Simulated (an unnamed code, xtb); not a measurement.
**A geometry optimisation of C3HN− with r2SCAN-D4/def2-SVPD**

The starting geometry of this gas-phase doublet has its atoms placed at random.

```xyz
5

C    -0.9005    0.4195    0.0251
C    -0.6000   -1.4796    0.9126
C    -1.9918   -0.3704    0.4423
N     0.2265    1.0812    0.7433
H    -0.6400    1.0074   -1.1854
```

Q: One run relaxed it with r2SCAN-D4/def2-SVPD. What is a likely outcome?

A: It ends as `[C]#CC=[N-]`. Distances that change by over a tenth: C1–N4 (1.49 → 1.27 Å). Contacts that close: C1–H5 (1.37 → 1.12 Å), C2–C3 (1.84 → 1.26 Å).

The energy falls by 6.37 eV over 13 steps:

```
step  E − E(last) (eV)
   1             6.368
   2             3.140
   4             1.476
   5             1.152
   6             0.796
   8             0.127
   9             0.014
  10             0.012
  12             0.000
  13             0.000
```

Final geometry (Å):

```yaml
atoms:
  - { symbol: C, position_ang: [-0.5878, 0.6253, 0.0219] }
  - { symbol: C, position_ang: [-1.5066, -1.7460, 0.8396] }
  - { symbol: C, position_ang: [-1.0433, -0.6228, 0.5126] }
  - { symbol: N, position_ang: [0.1529, 1.5018, 0.5775] }
  - { symbol: H, position_ang: [-0.9209, 0.8999, -1.0136] }
```

From the same start GFN2-xTB reaches the same bonding as this run.

From so rough a start the end depends on the optimiser's path, so another program may land elsewhere. The end wasn't checked by frequencies. Open shells are spin-unrestricted. Run with the unnamed code, 55 s on 2 threads of Arm Neoverse V1 (shared host).
